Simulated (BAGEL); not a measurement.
**NEVPT2(13,10)/6-31G(d) (density fitting with qzvpp-jkfit, spherical functions) run of CH2S− (SMILES [CH2][S-])**

Aim: the energy change on altering one bond length of CH2S− at NEVPT2(13,10)/6-31G* (density fitting with qzvpp-jkfit, spherical functions), from 2 runs. 

The results are computed with BAGEL 1.2.2.

3 further runs of the same task are left out: 1 that didn't finish, 2 set aside as unsound or not needed.

## 1. The structure to begin with

CH2S− has 4 atoms, charge -1, and is taken as a doublet. As SMILES, `[CH2][S-]`. The shape is that of a GFN2-xTB optimisation.

Bond lengths: C1–S2 1.701 Å, C1–H3 1.088 Å, C1–H4 1.088 Å. Angles: S2–C1–H3 117.7°, S2–C1–H4 117.7°, H3–C1–H4 115.3°.

## 2. The energy at NEVPT2(13,10)/6-31G(d) (density fitting with qzvpp-jkfit, spherical functions)

Input file job.json:

```json
{ "bagel": [

{
  "title": "molecule",
  "basis": "6-31gs.json",
  "df_basis": "qzvpp-jkfit",
  "angstrom": "true",
  "geometry": [
    { "atom": "C", "xyz": [       0.120820,      -0.185020,       0.041880 ] },
    { "atom": "S", "xyz": [      -0.351220,       1.263980,       0.798430 ] },
    { "atom": "H", "xyz": [      -0.636130,      -0.955650,      -0.091780 ] },
    { "atom": "H", "xyz": [       0.866540,      -0.123310,      -0.748530 ] }
  ]
},

{ "title": "hf" },

{ "title": "casscf", "nstate": 1, "nact": 10, "nclosed": 6, "charge": -1, "nspin": 1, "maxiter": 200, "natocc": "true" },

{
  "title": "nevpt2",
  "nstate": 1,
  "nact": 10,
  "nclosed": 6,
  "charge": -1,
  "nspin": 1,
  "maxiter": 200,
  "natocc": "true",
  "ncore": 6
}

]}
```

The basis set 6-31G* is read from a file made from the Basis Set Exchange's data (not shown).

Started as:

```
BAGEL_NUM_THREADS=1 BAGEL job.json > job.out
```

Log:

```text
* using 1 threads per process

  ===============================================================
  ===============================================================

  *** Geometry ***

  { "atom" : "C", "xyz" : [      0.228317,     -0.349637,      0.079142 ] },
  { "atom" : "S", "xyz" : [     -0.663710,      2.388576,      1.508814 ] },
  { "atom" : "H", "xyz" : [     -1.202111,     -1.805917,     -0.173439 ] },
  { "atom" : "H", "xyz" : [      1.637523,     -0.233022,     -1.414517 ] },

  Number of auxiliary basis functions:      239

  Since a DF basis is specified, we compute 2- and 3-index integrals:
    o Being stored without compression. Storage requirement is 0.002 GB

  Number of basis functions:       36
  Number of electrons      :       24

    * METHOD: MOLECULE                             0.04

  *** RHF ***

  === Nuclear Repulsion ===
    43.0111782292

      * DIIS with orbital gradients will be used.

  === RHF iteration (6-31gs.json) ===
      0       -436.46186387          0.01230027           0.01
      1       -436.48259481          0.00405333           0.01
      2       -436.48432333          0.00273552           0.01
      3       -436.48533001          0.00027062           0.01
      4       -436.48535135          0.00011154           0.01
      5       -436.48535687          0.00005114           0.01
      6       -436.48535824          0.00002035           0.01
      7       -436.48535851          0.00000444           0.01
      8       -436.48535852          0.00000109           0.01
      9       -436.48535852          0.00000060           0.01
     10       -436.48535852          0.00000013           0.01
     11       -436.48535852          0.00000006           0.01
     12       -436.48535852          0.00000003           0.01
     13       -436.48535852          0.00000001           0.01
    * SCF iteration converged.

    * Permanent dipole moment:
           (   -0.164229,     0.746157,     0.569965) a.u.

    * METHOD: HF                                   0.12

  ---------------------------
      CASSCF calculation
  ---------------------------

    * nstate   :      1
    * nclosed  :      6
    * nact     :     10
    * nvirt    :     20
  === CASSCF iteration (6-31gs.json) ===

    * Using the second-order algorithm

      0  0      -436.50643504     1.78e-02      0.45

      1  0      -436.54905510     3.03e-03      0.36

      2  0      -436.55938226     1.03e-03      0.35

      3  0      -436.56022798     3.64e-04      0.35

      4  0      -436.56034322     1.42e-04      0.37

      5  0      -436.56036333     5.98e-05      0.36

      6  0      -436.56036692     2.58e-05      0.40

      7  0      -436.56036757     1.12e-05      0.39

      8  0      -436.56036769     4.85e-06      0.38

      9  0      -436.56036771     2.12e-06      0.37

     10  0      -436.56036772     9.44e-07      0.36

     11  0      -436.56036772     4.29e-07      0.36

     12  0      -436.56036772     2.00e-07      0.37

     13  0      -436.56036772     9.52e-08      0.36

     14  0      -436.56036772     4.63e-08      0.36

     15  0      -436.56036772     2.29e-08      0.36

     16  0      -436.56036772     1.14e-08      0.35

     17  0      -436.56036772     5.73e-09      0.35

    * Second-order optimization converged. *

     guess   0:   closed 111111....           open ......1...

  === FCI iteration ===

      0  0      -436.48956992     2.24e-03      0.02
      1  0      -436.55346767     7.77e-04      0.02
      2  0      -436.55965432     2.58e-04      0.02
      3  0      -436.56030351     7.47e-05      0.02
      4  0      -436.56036281     2.06e-05      0.02
      5  0      -436.56036722     6.59e-06      0.02
      6  0      -436.56036766     2.08e-06      0.02
      7  0      -436.56036771     9.19e-07      0.02
      8  0      -436.56036772     3.74e-07      0.02
      9  0      -436.56036772     1.33e-07      0.02
     10  0      -436.56036772     4.59e-08      0.02
     11  0      -436.56036772     1.34e-08      0.02
     12  0      -436.56036772     3.34e-09      0.02
     13  0      -436.56036772     1.01e-09      0.02
     14  0      -436.56036772     3.53e-10      0.02
     15  0      -436.56036772     1.19e-10      0.02
     16  0 *    -436.56036772     3.94e-11      0.02

     * ci vector, state   0, <S^2> = 0.7500
       222222a...     0.9781658617
       22222.a2..     0.0687611064
       22a22b2a..    -0.0651805733
       2222.2a..2     0.0623608121
       22a22a2b..    -0.0569113165

    * METHOD: CASSCF                               6.96

    * freezing 6 orbitals

  === DF-NEVPT2 calculation ===

    * 3-index integral transformation done
    * assembly done

      NEVPT2 correlation energy:   -0.1587893413      0.04

          (+0)      0.0000000000
          (+0)'     0.0000000000
          (+1)      0.0000000000
          (+1)'     0.0000000000
          (+2)      0.0000000000
          (-1)      0.0000000000
          (-1)'    -0.0636413165
          (-2)     -0.0951480248

      NEVPT2 total energy:       -436.7191570585

    * METHOD: NEVPT2                              96.17

  ===============================================================
```

Wall time 1.7 min (1 thread of Arm Neoverse V2, shared host); peak memory 3.5 GiB.

## 3. The distorted shape, same level

Input file calc.json:

```json
{ "bagel": [

{
  "title": "molecule",
  "basis": "6-31gs.json",
  "df_basis": "qzvpp-jkfit",
  "angstrom": true,
  "geometry": [
    { "atom": "C", "xyz": [       0.498442,      -1.344190,      -0.563344 ] },
    { "atom": "S", "xyz": [      -0.351220,       1.263980,       0.798430 ] },
    { "atom": "H", "xyz": [      -0.258508,      -2.114820,      -0.697004 ] },
    { "atom": "H", "xyz": [       1.244162,      -1.282480,      -1.353754 ] }
  ]
},

{
  "title": "hf"
},

{
  "title": "casscf",
  "nstate": 1,
  "nact": 10,
  "nclosed": 6,
  "charge": -1,
  "nspin": 1,
  "maxiter": 200,
  "natocc": true
},

{
  "title": "nevpt2",
  "nstate": 1,
  "nact": 10,
  "nclosed": 6,
  "charge": -1,
  "nspin": 1,
  "maxiter": 200,
  "natocc": true,
  "ncore": 6
}

]}
```

The basis set 6-31G* is read from a file made from the Basis Set Exchange's data (not shown).

Started as:

```
BAGEL_NUM_THREADS=1 BAGEL calc.json > calc.out
```

Log:

```text
* using 1 threads per process

  ===============================================================
  ===============================================================

  *** Geometry ***

  { "atom" : "C", "xyz" : [      0.941919,     -2.540151,     -1.064566 ] },
  { "atom" : "S", "xyz" : [     -0.663710,      2.388576,      1.508814 ] },
  { "atom" : "H", "xyz" : [     -0.488509,     -3.996431,     -1.317147 ] },
  { "atom" : "H", "xyz" : [      2.351125,     -2.423536,     -2.558224 ] },

  Number of auxiliary basis functions:      239

  Since a DF basis is specified, we compute 2- and 3-index integrals:
    o Being stored without compression. Storage requirement is 0.002 GB

  Number of basis functions:       36
  Number of electrons      :       24

    * METHOD: MOLECULE                             0.04

  *** RHF ***

  === Nuclear Repulsion ===
    27.2914894278

      * DIIS with orbital gradients will be used.

  === RHF iteration (6-31gs.json) ===
      0       -435.96732750          0.03681025           0.01
      1       -434.89272714          0.07206109           0.01
      2       -436.17474635          0.01992695           0.01
[... 19 lines of this table left out ...]
     22       -436.28327554          0.00000001           0.01
    * SCF iteration converged.

    * Permanent dipole moment:
           (   -0.206764,     1.053157,     0.861722) a.u.

    * METHOD: HF                                   0.17

  ---------------------------
      CASSCF calculation
  ---------------------------

    * nstate   :      1
    * nclosed  :      6
    * nact     :     10
    * nvirt    :     20
  === CASSCF iteration (6-31gs.json) ===

    * Using the second-order algorithm

      0  0      -436.38940435     2.17e-02      0.76

      1  0      -436.44167389     5.20e-03      0.55
[... 21 lines of this table left out ...]
     12  0      -436.45503087     3.16e-09      0.55

    * Second-order optimization converged. *

     guess   0:   closed 111111....           open ......1...

  === FCI iteration ===

      0  0      -436.31611665     2.19e-03      0.02
      1  0      -436.42207259     1.16e-03      0.02
      2  0      -436.44684786     6.56e-04      0.02
[... 16 lines of this table left out ...]
     19  0      -436.45503087     5.29e-08      0.02
    ** throwing out 1 trial vectors **
     20  0      -436.45503087     3.75e-08      0.02
    ** throwing out 1 trial vectors **
     21  0      -436.45503087     1.81e-08      0.02
    ** throwing out 1 trial vectors **
     22  0      -436.45503087     8.78e-09      0.02
    ** throwing out 1 trial vectors **
     23  0      -436.45503087     2.93e-09      0.02
    ** throwing out 1 trial vectors **
     24  0      -436.45503087     1.39e-09      0.02
    ** throwing out 1 trial vectors **
     25  0      -436.45503087     7.16e-10      0.02
    ** throwing out 1 trial vectors **
     26  0      -436.45503087     3.09e-10      0.02
    ** throwing out 1 trial vectors **
     27  0      -436.45503087     1.07e-10      0.02
    ** throwing out 1 trial vectors **
     28  0 *    -436.45503087     4.22e-11      0.02

     * ci vector, state   0, <S^2> = 0.7500
       222222a...    -0.8335770754
       22222.a2..    -0.4092913806
       22222aba..     0.2652419696
       22222baa..     0.1331366547
       22222aab..     0.1321053150
       2222.2a..2    -0.0545746317

    * METHOD: CASSCF                               7.94

    * freezing 6 orbitals

  === DF-NEVPT2 calculation ===

    * 3-index integral transformation done
    * assembly done

      NEVPT2 correlation energy:   -0.1379059987      0.04

          (+0)      0.0000000000
          (+0)'     0.0000000000
          (+1)      0.0000000000
          (+1)'     0.0000000000
          (+2)      0.0000000000
          (-1)      0.0000000000
          (-1)'    -0.0478181305
          (-2)     -0.0900878682

      NEVPT2 total energy:       -436.5929368666

    * METHOD: NEVPT2                              96.73

  ===============================================================
```

Run time: 1.8 min. Hardware: 1 thread of Arm Neoverse V2, shared host; peak memory 3.5 GiB.

## 4. What came out

Level: NEVPT2(13,10)/6-31G* (density fitting with qzvpp-jkfit, spherical functions), 6 core orbitals frozen.

```
                                                         quantity          value
                                        first shape: total energy  -436.71916 Eh
                                    distorted shape: total energy  -436.59294 Eh
energy change with the C1–S2 bond stretched from 1.701 to 3.062 Å       3.435 eV
```

**Reading.** With the C1–S2 bond stretched from 1.701 to 3.062 Å the energy rises by 3.43 eV (79 kcal/mol). The first shape isn't relaxed at this level, so the change isn't measured from a minimum.
